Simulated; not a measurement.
**Molecular dynamics of CH₅B**

The input (input.yaml):

```yaml
crystal:
  periodic: [false, false, false]
  atoms:
    - { symbol: B, position_ang: [0.017165, 0.015758, -0.010331] }
    - { symbol: H, position_ang: [0.001658, -0.042684, 1.206686] }
    - { symbol: C, position_ang: [1.362007, 0.081735, -0.788084] }
    - { symbol: H, position_ang: [1.612318, -1.005504, -0.915892] }
    - { symbol: H, position_ang: [1.307974, 0.491827, -1.815407] }
    - { symbol: H, position_ang: [2.218967, 0.514074, -0.235456] }
    - { symbol: H, position_ang: [-1.045489, -0.055306, -0.602316] }
basis:
  gaussian: { orbitals: cc-pVDZ }
hamiltonian:
  xc: pbe
  dispersion: d4
md:
  timestep: 0.5
  n_steps: 166
  ensemble: nvt_langevin
  temperature: 300.0
  initial_velocities: maxwell_boltzmann
  seed: 379021
  friction: 0.005
  temperature_schedule:
    - { n_steps: 41, end_temperature: 300.0 }
    - { n_steps: 125, end_temperature: 900.0 }
```

Command:

```bash
$ dft run input.yaml --threads 1 --pin off --max-ram 2048MiB --backend cpu --events-out ev --progress --plain --runs-dir out
```

It starts from a relaxed structure.

Output, in part (step lines, the closing report, with atoms numbered from 0):

```
md step     0: t =     0.00 fs  T =   257.1 K (target 300.0 K)  F+E_penalty+E_count = -1791.13715531 eV  E_kin = 0.232668 eV  (22 SCF iters)
md step     1: t =     0.50 fs  T =   260.2 K (target 300.0 K)  F+E_penalty+E_count = -1791.13127211 eV  E_kin = 0.235466 eV  (26 SCF iters)
md step     2: t =     1.00 fs  T =   247.2 K (target 300.0 K)  F+E_penalty+E_count = -1791.11503845 eV  E_kin = 0.223634 eV  (26 SCF iters)
md step     3: t =     1.50 fs  T =   205.0 K (target 300.0 K)  F+E_penalty+E_count = -1791.09165972 eV  E_kin = 0.185463 eV  (26 SCF iters)
md step     4: t =     2.00 fs  T =   176.1 K (target 300.0 K)  F+E_penalty+E_count = -1791.06510677 eV  E_kin = 0.159311 eV  (26 SCF iters)
md step     5: t =     2.50 fs  T =   144.4 K (target 300.0 K)  F+E_penalty+E_count = -1791.03944286 eV  E_kin = 0.130621 eV  (26 SCF iters)
md step     6: t =     3.00 fs  T =   116.4 K (target 300.0 K)  F+E_penalty+E_count = -1791.01863315 eV  E_kin = 0.105303 eV  (26 SCF iters)
md step     7: t =     3.50 fs  T =   102.1 K (target 300.0 K)  F+E_penalty+E_count = -1791.00408973 eV  E_kin = 0.092354 eV  (26 SCF iters)
[... lines left out ...]
Total energy: -1790.97484603 eV, -65.8171116254 hartree
Atom 0 at     0.045486    -0.422034     0.042095 Å, force    -0.285355     0.441341     1.882155 eV/Å
Atom 1 at     0.300884    -0.595260     1.280083 Å, force    -0.134866    -0.163657    -1.056264 eV/Å
Atom 2 at     1.079486     0.251587    -0.878973 Å, force     0.595328     0.259474     0.031196 eV/Å
Atom 3 at     1.650263    -0.570165    -1.402945 Å, force     0.055302     0.397665     0.253313 eV/Å
Atom 4 at     0.539803     0.781769    -1.672136 Å, force    -0.003991     0.286769    -0.493847 eV/Å
Atom 5 at     1.783377     0.977780    -0.352316 Å, force    -0.356187    -0.873863    -0.459642 eV/Å
Atom 6 at    -1.115788    -0.585776    -0.295571 Å, force     0.129770    -0.347729    -0.156912 eV/Å
Dipole moment:     0.127092     0.035728    -0.155421 e Å
```

The steps, from the saved trajectory:

```
time (fs)  T (K)  potential energy less start (eV)
        0    257                             0.000
      2.5    144                             0.098
        5     95                             0.141
      7.5     87                             0.165
       10    117                             0.140
     12.5    171                             0.092
       15    147                             0.099
     17.5    125                             0.099
       20    117                             0.095
     22.5    138                             0.100
       25    139                             0.094
     27.5    158                             0.088
       30     89                             0.165
     32.5    173                             0.101
       35    191                             0.089
     37.5    176                             0.080
       40    162                             0.081
     42.5    145                             0.116
       45    137                             0.114
     47.5    249                             0.063
       50    184                             0.110
     52.5    187                             0.102
       55    195                             0.112
     57.5    199                             0.088
       60    290                             0.032
     62.5    223                             0.103
       65    191                             0.105
     67.5    157                             0.123
       70    206                             0.101
     72.5    269                             0.057
       75    236                             0.130
     77.5    217                             0.124
       80    214                             0.149
     82.5    226                             0.166
```

All steps were run. The schedule's set-point averaged 701 K over the second half and the system 208 K, so it lags behind the ramp. A run of 0.083 ps of so small a system gives no equilibrium averages.

The same pairs are bonded in the first frame and the last. Pairs count as bonded within 1.25 times the sum of covalent radii (0.12 Å more for H–H).

Last frame:

```xyz
7
Properties=species:S:1:pos:R:3
B 0.045 -0.422 0.042
H 0.301 -0.595 1.280
C 1.079 0.252 -0.879
H 1.650 -0.570 -1.403
H 0.540 0.782 -1.672
H 1.783 0.978 -0.352
H -1.116 -0.586 -0.296
```

The run took 75 s on 1 thread of Intel(R) Xeon(R) 6975P-C (Granite Rapids) (shared host), peak memory 0.11 GiB.
